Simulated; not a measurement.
## How the smallest direct gap on the k points sampled of PtS (P4₂/mmc, No. 131) moves with the method

No measured value is used here.

```json
[
 {"level (code)": "HSE06", "value (eV)": "1.84"},
 {"level (code)": "PBE0", "value (eV)": "2.57"},
 {"level (code)": "r²SCAN0", "value (eV)": "2.81"}
]
```

At these levels the smallest gap is indirect and lower: HSE06 1.68, PBE0 2.35, r²SCAN0 2.57 eV. Computed values are for a static lattice. Levels without +SOC have no spin–orbit coupling; where heavier elements are present it shifts gaps, mostly down, and can invert bands.  Values are at the PBEsol cell. Cutoffs differ between the levels. The program's density-functional and Hartree–Fock values are scalar-relativistic unless marked +SOC, with PAW data made under PBE.

The program is a first-principles code.
